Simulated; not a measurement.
The input, for the program:

```yaml
crystal:
  periodic: [false, false, false]
  atoms:
    - {symbol: B, position_ang: [0.000000, 0.000000, 0.846593]}
    - {symbol: Be, position_ang: [0.000000, 0.000000, -1.026568]}
    - {symbol: H, position_ang: [0.000000, 1.003181, 1.508449]}
    - {symbol: H, position_ang: [0.000000, -1.003180, 1.508449]}
    - {symbol: H, position_ang: [0.000000, 0.000000, -2.918568]}
basis:
  gaussian: {orbitals: 6-31G}
hamiltonian: {xc: {name: wB97X-V}}
```

```sh
$ dft run in.yaml --threads 1 --pin off --events-out ev --progress --plain --max-ram 2393MiB
```

The program prints:

```
      + integral(e_c_pw_opposite_spin*poly(b97_u_opposite, cos0, cos1)) + vv10(b, c)
347 factors; integrals over basis functions are off by at most 2.5e-4 eV
124 factors; integrals over basis functions are off by at most 3.9e-5 eV
mean field evaluation 1: about -1121.9586 eV, gradient 9.4e0 eV
mean field evaluation 2: about -1122.5371 eV, gradient 2.6e0 eV
mean field evaluation 4: about -1122.5903 eV, gradient 1.4e-1 eV
mean field evaluation 8: about -1122.5741 eV, gradient 1.1e-3 eV
mean field -1122.57413552 eV, -41.2538385725 hartree, gradient 1.5e-5 eV, S^2 0.000000; 0 other end points of the search recorded, 0 dependent functions left out
reference -1122.57413415 eV, -41.2538385218 hartree; 6, 6 occupied and 18, 18 virtual orbitals, 347 factors
Total energy: -1122.57413415 eV, -41.2538385218 hartree
```

Ran on 1 thread of AMD EPYC 9B14, shared host: 0.87 s wall, 0.11 GiB peak host memory.
